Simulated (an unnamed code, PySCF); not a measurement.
Pair of molecules: H2O (SMILES O) (first 3 atoms) with CH4 (SMILES C); geometry from B3LYP-D3(BJ)/def2-TZVP.
(charge 0, multiplicity 1):
```json
[
 {"atom": "O", "x (Å)": "-0.1179", "y (Å)": "0.4764", "z (Å)": "-0.5500"},
 {"atom": "H", "x (Å)": "0.7118", "y (Å)": "0.0254", "z (Å)": "-0.3627"},
 {"atom": "H", "x (Å)": "-0.4437", "y (Å)": "0.7588", "z (Å)": "0.3109"},
 {"atom": "C", "x (Å)": "-0.0116", "y (Å)": "-0.1130", "z (Å)": "2.8901"},
 {"atom": "H", "x (Å)": "0.9966", "y (Å)": "0.2010", "z (Å)": "2.6212"},
 {"atom": "H", "x (Å)": "-0.6751", "y (Å)": "0.7519", "z (Å)": "2.8904"},
 {"atom": "H", "x (Å)": "-0.3723", "y (Å)": "-0.8541", "z (Å)": "2.1780"},
 {"atom": "H", "x (Å)": "0.0028", "y (Å)": "-0.5489", "z (Å)": "3.8877"}
]
```

Interaction energies are E(AB) − E(A) − E(B) at the monomers' geometry in the complex; basis-set methods are counterpoise corrected. Rows marked so take none.

Rows in STO-3G carry no dispersion term and start afresh at each structure.

Programs: unnamed code; PySCF for STO-3G rows, the dispersion terms.

**Question.** One of these levels gives -3.9 kJ/mol for the interaction energy. Name it.
(A) r2SCAN-D4/def2-TZVPPD
(B) HF/STO-3G (no counterpoise)
(C) B3LYP-D4/def2-TZVPPD

**Answer.** A, r2SCAN-D4/def2-TZVPPD. The others give 1.2 (HF/STO-3G (no counterpoise)), -2.2 (B3LYP-D4/def2-TZVPPD)
